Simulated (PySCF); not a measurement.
Input file for PySCF: U-HF/6-31G* on AlH3 (SMILES [AlH3]), a point of a bond scan (R = 1.738 Å).

```python
from pyscf import gto, scf, dft, mp
from pyscf.data.elements import chemcore

mol = gto.M(
    atom='''
    Al    0.00000000    0.00000000   -0.00000000
    H     1.73068337   -0.16076599   -0.00173388
    H    -0.91324451   -1.28948502    0.00099481
    H    -0.66010401    1.43563592    0.00058143
    ''',
    basis='6-31g*',
    cart=True,
    charge=0, spin=0, verbose=3, max_memory=1800)
mf = scf.UHF(mol)
mf.conv_tol = 1e-8
mf.max_cycle = 100
mf.init_guess_breaksym = True
mf.kernel()
if not mf.converged:
    mf = mf.newton().run(mf.mo_coeff, mf.mo_occ)
for _ in range(4):
    mo, _, stable, _ = mf.stability(return_status=True)
    if stable:
        break
    mf.kernel(mf.make_rdm1(mo, mf.mo_occ))
```

Question: Predict the final total energy.

Answer: -243.6109 hartree.
